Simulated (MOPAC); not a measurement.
# C3H2O3 (vinylene carbonate) at PM6-D3H4

What is the vertical ionisation energy of C3H2O3 (vinylene carbonate) at PM6-D3H4? 

Program for the calculation: MOPAC 23.2.5.

1 further run of the same task is left out (set aside as unsound or not needed).

### 1 Starting point

C3H2O3: 8 atoms, total charge 0, spin state singlet. SMILES: `O=c1occo1`. Geometry: optimised at PM6-D3H4.

Bond lengths: O1–C2 1.186 Å, C2–O3 1.408 Å, O3–C4 1.408 Å, C4–C5 1.350 Å, C2–O6 1.408 Å, C5–O6 1.408 Å, C4–H7 1.070 Å, C5–H8 1.070 Å. Some angles: O1–C2–O3 126.3°, O1–C2–O6 126.2°, O3–C2–O6 107.5°, C2–O3–C4 107.1°, O3–C4–C5 109.1°, C4–C5–O6 109.1°, C2–O6–C5 107.1°, O3–C4–H7 113.6°, C5–C4–H7 137.3°, C4–C5–H8 137.3°.

### 2 The harmonic vibrations at PM6-D3H4

The input, c3h2o3.mop:

```
THERMO(298,398,100) FORCE SINGLET PM6-D3H4 AUX(PRECISION=6) THREADS=1

O=c1occo1
O     -0.946976 +1    -0.365606 +1     2.304166 +1
C     -0.501212 +1    -0.193441 +1     1.218210 +1
O     -0.974920 +1    -0.767288 +1     0.023037 +1
C     -0.155282 +1    -0.292318 +1    -1.018877 +1
C      0.779837 +1     0.533361 +1    -0.503628 +1
O      0.598604 +1     0.622223 +1     0.889902 +1
H     -0.427061 +1    -0.667942 +1    -1.982899 +1
H      1.597361 +1     1.119573 +1    -0.867572 +1
```

Launch:

```sh
$ mopac c3h2o3.mop
```

c3h2o3.out:

```text
MOPAC v23.2.5
PM6-D3H4 CALCULATION RESULTS

 *  PM6-D3H4   - CORRECT DISPERSION AND HYDROGEN BOND TERMS USING THE D3H4 METHOD
 *  SINGLET    - SPIN STATE DEFINED AS A SINGLET
 *  FORCE      - FORCE CALCULATION SPECIFIED
 *  THREADS=1  - MULTI-THREADING NOT USED
 *  AUX        - OUTPUT AUXILIARY INFORMATION
 *  THERMO     - THERMODYNAMIC QUANTITIES TO BE CALCULATED
THERMO(298,398,100) FORCE SINGLET PM6-D3H4 AUX(PRECISION=6) THREADS=1

 O=c1occo1
   ATOM   CHEMICAL          X               Y               Z
  NUMBER   SYMBOL      (ANGSTROMS)     (ANGSTROMS)     (ANGSTROMS)

     1       O         -0.94697600  *  -0.36560600  *   2.30416600  *
     2       C         -0.50121200  *  -0.19344100  *   1.21821000  *
     3       O         -0.97492000  *  -0.76728800  *   0.02303700  *
[... 4 lines of this table left out ...]
     8       H          1.59736100  *   1.11957300  *  -0.86757200  *

          CARTESIAN COORDINATES

    NO.       ATOM           X           Y           Z

     1         O         -0.9470     -0.3656      2.3042
     2         C         -0.5012     -0.1934      1.2182
     3         O         -0.9749     -0.7673      0.0230
[... 4 lines of this table left out ...]
     8         H          1.5974      1.1196     -0.8676

           Empirical Formula: C3 H2 O3  =     8 atoms

      MOLECULAR POINT GROUP   :   C2v

 SINGLET STATE CALCULATION

      RHF CALCULATION, NO. OF DOUBLY OCCUPIED LEVELS = 16

          HEAT OF FORMATION =     -93.684357 KCALS/MOLE

          CARTESIAN COORDINATE DERIVATIVES

   NUMBER  ATOM         X            Y            Z

     1       O     -0.034409    -0.034943    -0.011136
     2       C      0.026245     0.090161     0.014820
     3       O     -0.029879    -0.037383    -0.002877
[... 4 lines of this table left out ...]
     8       H      0.010805    -0.006234     0.000422

 DIPOLE           X         Y         Z       TOTAL
 POINT-CHG.     4.672    -0.001    -0.001     4.672
 HYBRID        -0.563     0.000     0.000     0.563
 SUM            4.109    -0.000    -0.001     4.109

          GRADIENT NORM =   0.17833

          MOLECULAR WEIGHT =   86.05

          ROTATIONAL CONSTANTS IN CM(-1)

          A =    0.29833155   B =    0.13579528   C =    0.09331839

           PRINCIPAL MOMENTS OF INERTIA IN UNITS OF 10**(-40)*GRAM-CM**2

          A =       93.8310   B =      206.1394   C =      299.9704

          ORIENTATION OF MOLECULE IN FORCE CALCULATION

    NO.       ATOM         X         Y         Z

     1          O      -1.9469    0.0004    0.0002
     2          C      -0.7605    0.0004    0.0002
     3          O       0.0722    1.1356    0.0002
[... 4 lines of this table left out ...]
     8          H       2.1277   -1.4616   -0.0007

    FIRST DERIVATIVES WILL BE USED IN THE CALCULATION OF SECOND DERIVATIVES

          ESTIMATED TIME TO COMPLETE CALCULATION =        0.38 SECONDS

    FOR POINT-GROUP C2v  THERE ARE   4 UNIQUE SYMMETRY FUNCTIONS.

 STEP:   1 TIME =     0.01 SECS, INTEGRAL =      0.01 TIME LEFT: 172799.98
 STEP:   2 TIME =     0.00 SECS, INTEGRAL =      0.01 TIME LEFT: 172799.98
 STEP:   3 TIME =     0.00 SECS, INTEGRAL =      0.01 TIME LEFT: 172799.98
 STEP:   4 TIME =     0.00 SECS, INTEGRAL =      0.01 TIME LEFT: 172799.98
 STEP:   5 TIME =     0.00 SECS, INTEGRAL =      0.01 TIME LEFT: 172799.98
 STEP:   6 TIME =     0.01 SECS, INTEGRAL =      0.02 TIME LEFT: 172799.98
 STEP:   7 TIME =     0.00 SECS, INTEGRAL =      0.02 TIME LEFT: 172799.98
 STEP:   8 TIME =     0.01 SECS, INTEGRAL =      0.02 TIME LEFT: 172799.97
 STEP:   9 TIME =     0.00 SECS, INTEGRAL =      0.02 TIME LEFT: 172799.97
 STEP:  10 TIME =     0.01 SECS, INTEGRAL =      0.03 TIME LEFT: 172799.96
 STEP:  11 TIME =     0.00 SECS, INTEGRAL =      0.03 TIME LEFT: 172799.96
 STEP:  12 TIME =     0.01 SECS, INTEGRAL =      0.04 TIME LEFT: 172799.95
 STEP:  13                       INTEGRAL =      0.04 TIME LEFT: 172799.95
 STEP:  14                       INTEGRAL =      0.04 TIME LEFT: 172799.95
 STEP:  15                       INTEGRAL =      0.04 TIME LEFT: 172799.95
 STEP:  16                       INTEGRAL =      0.04 TIME LEFT: 172799.95
 STEP:  17                       INTEGRAL =      0.04 TIME LEFT: 172799.95
 STEP:  18                       INTEGRAL =      0.04 TIME LEFT: 172799.95
 STEP:  19 TIME =     0.00 SECS, INTEGRAL =      0.04 TIME LEFT: 172799.95
 STEP:  20 TIME =     0.01 SECS, INTEGRAL =      0.05 TIME LEFT: 172799.95
 STEP:  21 TIME =     0.00 SECS, INTEGRAL =      0.05 TIME LEFT: 172799.95
 STEP:  22                       INTEGRAL =      0.05 TIME LEFT: 172799.95
 STEP:  23                       INTEGRAL =      0.05 TIME LEFT: 172799.95
 STEP:  24                       INTEGRAL =      0.05 TIME LEFT: 172799.95

(To convert to Hartree/Bohr^2, multiply by (10^(-21) x N x a0^2)/(4.184 x 627.51) =  0.0642)

           FORCE MATRIX IN MILLIDYNES/ANGSTROM

                  O  1       C  2       O  3       C  4       C  5       O  6
 ------------------------------------------------------------------------------
     O    1  14.930385
     C    2  12.577052  18.413827
     O    3   1.493796   3.328098   9.324385
     C    4   0.193257   1.620115   3.983574  15.396917
     C    5   0.193529   1.620732   1.725715   8.392294  15.396917
     O    6   1.494371   3.323566   1.645702   1.725933   3.983574   9.324385
     H    7   0.043202   0.154752   0.661500   3.550497   0.562620   0.134184
     H    8   0.043155   0.154520   0.135027   0.562978   3.550296   0.661424

                  H  7       H  8
 ------------------------------
     H    7   4.312839
     H    8   0.037163   4.312839

          HEAT OF FORMATION =     -93.684357 KCALS/MOLE

          ZERO POINT ENERGY      29.267 KCAL/MOL

           NORMAL COORDINATE ANALYSIS (Total motion = 1 Angstrom)

   Root No.       1         2         3         4         5         6         7         8

                 1 B1      1 B2      1 A2      2 B1      1 A1      2 B2      2 A2      3 B1

                 226.1     424.9     467.0     628.4     660.6     790.0     814.1     831.6

           1    0.0000    0.0000   -0.0000   -0.0000    0.1565    0.0000   -0.0000    0.0000
[... 22 lines of this table left out ...]
          24    0.1993    0.0000    0.3156    0.1146    0.0000   -0.0000   -0.4022    0.4253

   Root No.       9        10        11        12        13        14        15        16

                 2 A1      3 B2      4 B2      3 A1      4 A1      5 B2      5 A1      6 A1

                 941.6     977.0    1069.4    1107.4    1159.5    1268.6    1666.3    1910.0

           1    0.0955   -0.0000   -0.0000   -0.0180   -0.0143   -0.0000    0.0193   -0.3174
[... 22 lines of this table left out ...]
          24    0.0000    0.0000   -0.0000   -0.0000    0.0000    0.0000    0.0000    0.0000

   Root No.      17        18

                 6 B2      7 A1

                2757.3    2772.5

           1    0.0000   -0.0006
[... 22 lines of this table left out ...]
          24    0.0001    0.0001

           MASS-WEIGHTED COORDINATE ANALYSIS (NORMAL COORDINATES)

   Root No.       1         2         3         4         5         6         7         8

                 1 B1      1 B2      1 A2      2 B1      1 A1      2 B2      2 A2      3 B1

                 226.1     424.9     467.0     628.4     660.6     790.0     814.1     831.6

           1    0.0001    0.0001   -0.0000   -0.0000    0.5116    0.0000   -0.0000    0.0000
[... 22 lines of this table left out ...]
          24    0.1969    0.0000    0.3876    0.0697    0.0000   -0.0000   -0.5583    0.6387

   Root No.       9        10        11        12        13        14        15        16

                 2 A1      3 B2      4 B2      3 A1      4 A1      5 B2      5 A1      6 A1

                 941.6     977.0    1069.4    1107.4    1159.5    1268.6    1666.3    1910.0

           1    0.4298   -0.0000   -0.0000   -0.0976   -0.0732   -0.0000    0.0595   -0.5909
[... 22 lines of this table left out ...]
          24    0.0000    0.0000   -0.0000   -0.0000    0.0000    0.0000    0.0000    0.0000

   Root No.      17        18

                 6 B2      7 A1

                2757.3    2772.5

           1    0.0000   -0.0035
[... 22 lines of this table left out ...]
          24    0.0001    0.0001

          DESCRIPTION OF VIBRATIONS

 VIBRATION          1    1B1         ATOM PAIR     ENERGY CONTRIBUTION    RADIAL
 FREQUENCY           226.11         C 5 -- O 6         +16.7% (108.2%)      0.0%
 TRANSITION DIPOLE   0.2097         O 3 -- C 4         +16.7% (108.1%)      0.0%
 TRAVEL (Ang.)       0.3208         O 1 -- C 2         +11.5% ( 89.6%)      0.0%
 REDUCED MASS        2.8970         C 4 -- O 6          +9.0% ( 79.4%)      0.0%
 EFFECTIVE MASS     19.3358
 FORCE CONSTANT      0.0873

 VIBRATION          2    1B2         ATOM PAIR     ENERGY CONTRIBUTION    RADIAL
 FREQUENCY           424.94         O 1 -- C 2         +14.3% (105.3%)      0.0%
 TRANSITION DIPOLE   0.7159         O 3 -- C 5          +9.7% ( 86.8%)      5.7%
 TRAVEL (Ang.)       0.1903         C 4 -- O 6          +9.7% ( 86.8%)      5.7%
 REDUCED MASS        4.3801         C 2 -- C 5          +9.6% ( 86.4%)      0.0%
 EFFECTIVE MASS     15.9976
 FORCE CONSTANT      0.4660

 VIBRATION          3    1A2         ATOM PAIR     ENERGY CONTRIBUTION    RADIAL
 FREQUENCY           466.96         C 4 -- C 5         +22.3% ( 82.4%)      0.0%
 TRANSITION DIPOLE   0.0000         C 5 -- O 6         +13.1% ( 63.2%)      0.0%
 TRAVEL (Ang.)       0.2881         O 3 -- C 4         +13.1% ( 63.2%)      0.0%
 REDUCED MASS        1.7399         O 3 -- C 5         +10.3% ( 55.9%)      0.0%
 EFFECTIVE MASS     11.7815         C 4 -- O 6         +10.3% ( 55.9%)      0.0%
 FORCE CONSTANT      0.2235

 VIBRATION          4    2B1         ATOM PAIR     ENERGY CONTRIBUTION    RADIAL
 FREQUENCY           628.37         C 2 -- O 3         +21.2% ( 85.0%)      0.0%
 TRANSITION DIPOLE   2.1579         C 2 -- O 6         +21.2% ( 85.0%)      0.0%
 TRAVEL (Ang.)       0.1213         O 1 -- C 2         +20.7% ( 84.0%)      0.0%
 REDUCED MASS        7.2990         C 2 -- C 5         +17.3% ( 76.8%)      0.0%
 EFFECTIVE MASS     12.7959         C 2 -- C 4         +17.3% ( 76.8%)      0.0%
 FORCE CONSTANT      1.6980

 VIBRATION          5    1A1         ATOM PAIR     ENERGY CONTRIBUTION    RADIAL
 FREQUENCY           660.56         C 2 -- C 4         +15.0% (105.3%)     88.5%
 TRANSITION DIPOLE   0.0109         C 2 -- C 5         +15.0% (105.3%)     88.4%
 TRAVEL (Ang.)       0.1952         C 2 -- O 3         +13.7% (100.9%)      0.3%
 REDUCED MASS        2.6792         C 2 -- O 6         +13.7% (100.9%)      0.3%
 EFFECTIVE MASS     15.3350
 FORCE CONSTANT      0.6888

 VIBRATION          6    2B2         ATOM PAIR     ENERGY CONTRIBUTION    RADIAL
 FREQUENCY           790.04         C 4 -- O 6         +12.5% ( 99.0%)     90.9%
 TRANSITION DIPOLE   0.3094         O 3 -- C 5         +12.5% ( 99.0%)     90.9%
 TRAVEL (Ang.)       0.1859         C 2 -- C 4         +10.7% ( 91.6%)     40.7%
 REDUCED MASS        2.4706         C 2 -- C 5         +10.7% ( 91.6%)     40.7%
 EFFECTIVE MASS     15.6430         C 4 -- C 5         +10.1% ( 88.8%)      0.0%
 FORCE CONSTANT      0.9085

 VIBRATION          7    2A2         ATOM PAIR     ENERGY CONTRIBUTION    RADIAL
 FREQUENCY           814.07         C 5 -- H 8         +31.1% ( 70.0%)      0.0%
 TRANSITION DIPOLE   0.0000         C 4 -- H 7         +31.1% ( 70.0%)      0.0%
 TRAVEL (Ang.)       0.2833         C 4 -- C 5         +12.2% ( 43.9%)      0.0%
 REDUCED MASS        1.0319         C 5 -- O 6          +4.4% ( 26.4%)      0.0%
 EFFECTIVE MASS      4.1210
 FORCE CONSTANT      0.4029

 VIBRATION          8    3B1         ATOM PAIR     ENERGY CONTRIBUTION    RADIAL
 FREQUENCY           831.62         C 4 -- H 7         +40.7% ( 68.3%)      0.0%
 TRANSITION DIPOLE   0.7361         C 5 -- H 8         +40.7% ( 68.3%)      0.0%
 TRAVEL (Ang.)       0.4021         C 5 -- O 6          +3.0% ( 18.7%)      0.0%
 REDUCED MASS        0.5015         O 3 -- C 4          +3.0% ( 18.7%)      0.0%
 EFFECTIVE MASS      2.2206
 FORCE CONSTANT      0.2043

 VIBRATION          9    2A1         ATOM PAIR     ENERGY CONTRIBUTION    RADIAL
 FREQUENCY           941.64         C 2 -- O 3         +18.2% ( 67.9%)     93.9%
 TRANSITION DIPOLE   1.0589         C 2 -- O 6         +18.2% ( 67.9%)     93.9%
 TRAVEL (Ang.)       0.1624         C 2 -- C 4          +8.4% ( 46.3%)     89.6%
 REDUCED MASS        2.7151         C 2 -- C 5          +8.4% ( 46.3%)     89.6%
 EFFECTIVE MASS     12.9789
 FORCE CONSTANT      1.4184

 VIBRATION         10    3B2         ATOM PAIR     ENERGY CONTRIBUTION    RADIAL
 FREQUENCY           977.02         C 2 -- O 6         +13.3% ( 71.6%)     81.8%
 TRANSITION DIPOLE   1.4649         C 2 -- O 3         +13.3% ( 71.6%)     81.8%
 TRAVEL (Ang.)       0.1649         C 2 -- C 5          +9.4% ( 60.2%)      9.0%
 REDUCED MASS        2.5389         C 2 -- C 4          +9.4% ( 60.2%)      9.0%
 EFFECTIVE MASS     12.6814
 FORCE CONSTANT      1.4279

 VIBRATION         11    4B2         ATOM PAIR     ENERGY CONTRIBUTION    RADIAL
 FREQUENCY          1069.44         C 4 -- H 7         +13.9% ( 53.8%)     26.5%
 TRANSITION DIPOLE   0.8828         C 5 -- H 8         +13.9% ( 53.8%)     26.5%
 TRAVEL (Ang.)       0.2427         C 5 -- O 6         +12.7% ( 51.3%)     94.1%
 REDUCED MASS        1.0703         O 3 -- C 4         +12.7% ( 51.3%)     94.1%
 EFFECTIVE MASS      7.8193
 FORCE CONSTANT      0.7212

 VIBRATION         12    3A1         ATOM PAIR     ENERGY CONTRIBUTION    RADIAL
 FREQUENCY          1107.38         C 5 -- H 8         +14.1% ( 55.5%)      5.3%
 TRANSITION DIPOLE   0.3617         C 4 -- H 7         +14.1% ( 55.5%)      5.3%
 TRAVEL (Ang.)       0.2180         C 5 -- O 6         +12.0% ( 51.1%)     91.4%
 REDUCED MASS        1.2818         O 3 -- C 4         +12.0% ( 51.1%)     91.4%
 EFFECTIVE MASS      8.6798         C 4 -- O 6         +10.2% ( 47.0%)     94.0%
 FORCE CONSTANT      0.9261         O 3 -- C 5         +10.2% ( 47.0%)     94.0%

 VIBRATION         13    4A1         ATOM PAIR     ENERGY CONTRIBUTION    RADIAL
 FREQUENCY          1159.53         C 5 -- O 6         +14.6% ( 54.7%)     92.4%
 TRANSITION DIPOLE   1.6780         O 3 -- C 4         +14.6% ( 54.7%)     92.4%
 TRAVEL (Ang.)       0.1797         C 4 -- O 6         +10.8% ( 47.0%)     29.9%
 REDUCED MASS        1.8004         O 3 -- C 5         +10.8% ( 47.0%)     29.9%
 EFFECTIVE MASS      9.8324
 FORCE CONSTANT      1.4262

 VIBRATION         14    5B2         ATOM PAIR     ENERGY CONTRIBUTION    RADIAL
 FREQUENCY          1268.59         C 4 -- H 7         +11.7% ( 51.9%)      0.6%
 TRANSITION DIPOLE   1.0011         C 5 -- H 8         +11.7% ( 51.9%)      0.6%
 TRAVEL (Ang.)       0.1988         C 2 -- C 4          +9.8% ( 47.5%)     97.0%
 REDUCED MASS        1.3454         C 2 -- C 5          +9.8% ( 47.5%)     97.0%
 EFFECTIVE MASS      8.6914
 FORCE CONSTANT      1.2757

 VIBRATION         15    5A1         ATOM PAIR     ENERGY CONTRIBUTION    RADIAL
 FREQUENCY          1666.30         C 4 -- C 5         +29.4% (100.9%)    100.0%
 TRANSITION DIPOLE   0.1096         C 5 -- O 6          +9.0% ( 55.9%)      9.9%
 TRAVEL (Ang.)       0.0876         O 3 -- C 4          +9.0% ( 55.9%)      9.9%
 REDUCED MASS        5.2728         C 2 -- C 5          +9.0% ( 55.8%)      5.3%
 EFFECTIVE MASS     11.9117
 FORCE CONSTANT      8.6258

 VIBRATION         16    6A1         ATOM PAIR     ENERGY CONTRIBUTION    RADIAL
 FREQUENCY          1910.02         O 1 -- C 2         +35.7% ( 99.3%)    100.0%
 TRANSITION DIPOLE   7.0891         C 2 -- C 5         +16.0% ( 66.4%)     94.0%
 TRAVEL (Ang.)       0.0716         C 2 -- C 4         +16.0% ( 66.4%)     94.0%
 REDUCED MASS        6.8885         C 2 -- O 3         +15.9% ( 66.2%)     37.8%
 EFFECTIVE MASS     13.3472         C 2 -- O 6         +15.9% ( 66.2%)     37.8%
 FORCE CONSTANT     14.8064

 VIBRATION         17    6B2         ATOM PAIR     ENERGY CONTRIBUTION    RADIAL
 FREQUENCY          2757.32         C 5 -- H 8         +47.2% ( 70.9%)    100.0%
 TRANSITION DIPOLE   1.2996         C 4 -- H 7         +47.2% ( 70.9%)    100.0%
 TRAVEL (Ang.)       0.2294         C 4 -- C 5          +0.9% (  9.8%)      0.0%
 REDUCED MASS        0.4647         O 3 -- C 5          +0.8% (  9.1%)     99.0%
 EFFECTIVE MASS      1.4129
 FORCE CONSTANT      2.0817

 VIBRATION         18    7A1         ATOM PAIR     ENERGY CONTRIBUTION    RADIAL
 FREQUENCY          2772.55         C 4 -- H 7         +45.9% ( 70.5%)    100.0%
 TRANSITION DIPOLE   1.1251         C 5 -- H 8         +45.9% ( 70.5%)    100.0%
 TRAVEL (Ang.)       0.2286         C 4 -- C 5          +2.6% ( 16.7%)    100.0%
 REDUCED MASS        0.4654         C 4 -- O 6          +0.9% ( 10.0%)     99.9%
 EFFECTIVE MASS      1.6080
 FORCE CONSTANT      2.1080

      SYMMETRY NUMBER FOR POINT-GROUP C2v =  2

          SYSTEM IS A GROUND STATE

 O=c1occo1

          MOLECULE IS NOT LINEAR

          THERE ARE 18 GENUINE VIBRATIONS IN THIS SYSTEM
          THIS THERMODYNAMICS CALCULATION IS LIMITED TO
          MOLECULES WHICH HAVE NO INTERNAL ROTATIONS

                    CALCULATED THERMODYNAMIC PROPERTIES
                                          *
   TEMP. (K)   PARTITION FUNCTION   H.O.F.    ENTHALPY  HEAT CAPACITY ENTROPY
                                   KCAL/MOL   CAL/MOLE    CAL/K/MOL  CAL/K/MOL

 298.00  VIB.     0.2329D+01                  1084.7339    10.1929     5.3204
         ROT.     0.4296D+05                   888.2803     2.9808    24.1805
         INT.     0.1001D+06                  1973.0142    13.1737    29.5009
[... 13 lines of this table left out ...]
         TOT.                      -91.631    5506.5199    22.7716    74.6770

   *: NOTE: HEATS OF FORMATION ARE RELATIVE TO THE
            ELEMENTS IN THEIR STANDARD STATE AT 298K
              (=  Standard Enthalpy of Formation).

            Hvib:  Zero-point energy is not included.
                   frequencies of less than zero cm-1 are not included.
            Hrot = (3/2)RT
            Htra = (3/2)RT + pV = (5/2)RT

            Heat capacity is Cp, not Cv

           FORCE CONSTANT IN CARTESIAN COORDINATES (Millidynes/A)

    ATOM   CHEMICAL       X               Y               Z
   NUMBER   SYMBOL  FORCE CONSTANT  FORCE CONSTANT  FORCE CONSTANT

      1       O       14.898618        0.897547        0.373024
      2       C       17.542882        5.167527        2.154700
      3       O        6.564657        6.552184        0.747272
[... 4 lines of this table left out ...]
      8       H        2.379084        2.553837        0.312092

 *                    *
 * JOB ENDED NORMALLY *
 *                    *

 TOTAL JOB TIME:             0.09 SECONDS

 == MOPAC DONE ==
```

Wall time 0.12 s (1 thread of AMD EPYC 7R13 (Zen 3), shared host).

(Continued in part 2 of 2.)
